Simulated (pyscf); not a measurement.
# Routes from H₃C–SiH₃ + HCl

Candidate steps break at most two bonds and form at most two. Each was searched with GFN2-xTB (tblite) first. Single points on ωB97X-D3(BJ)/def2-SVP structures (PySCF, gas phase). Energies: ωB97M-D3(BJ)/def2-TZVP, eV, from the separated reactants, singlet surface; ΔG‡ with ideal gas, 1 atm, RRHO with modes under 100 cm⁻¹ raised to 100, one conformer, R ln 2 for chiral ones without a mode under 150 cm⁻¹.

```
products                          type   ΔE‡     ΔE  ΔG‡ 298 K  ΔG‡ 900 K  ν‡ (cm⁻¹)
----------------  --------------------  ----  -----  ---------  ---------  ---------
H₃C–SiH₂–Cl + H₂  four-centre exchange  1.47  -0.85       1.86       2.66       923i
CH₄ + H₃Si–Cl     four-centre exchange  1.72  -1.04       2.13       2.97       702i
H₃Si–CH₂–Cl + H₂  four-centre exchange  4.29  +1.01       4.55       5.30      1158i
```

Plain bond fissions and candidates not yet searched are not listed, and one of them may be faster. Each barrier is that of the saddle found; lower ones may exist.
